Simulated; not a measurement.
Input for the program: R-r2SCAN/def2-TZVPPD on PH3 (SMILES P) with ghost functions, monomers drawn apart or pushed together. Files ending in .json are basis or fitting sets from the Basis Set Exchange.

Input:
```yaml
crystal:
  periodic: [false, false, false]
  atoms:
    - {symbol: P, position_ang: [-0.02012553, 0.16119911, 3.80337312]}
    - {symbol: H, position_ang: [-0.28137676, 0.90872863, 4.98205063]}
    - {symbol: H, position_ang: [0.83356996, 1.15251106, 3.25763416]}
    - {symbol: H, position_ang: [-1.16714144, 0.65283414, 3.13108082]}
basis:
  gaussian:
    orbitals: def2-TZVPPD.json
    ghost_atoms:
      - {symbol: Cl, position_ang: [0.43620900, -0.61606929, -0.34371464]}
      - {symbol: H, position_ang: [0.24392433, 0.36085917, -1.15171167]}
hamiltonian:
  xc: {name: r2SCAN}
scf: {lower_state_search: off}
```

**Question.** Give the final energy of this run.

**Answer.** -343.1208 hartree.
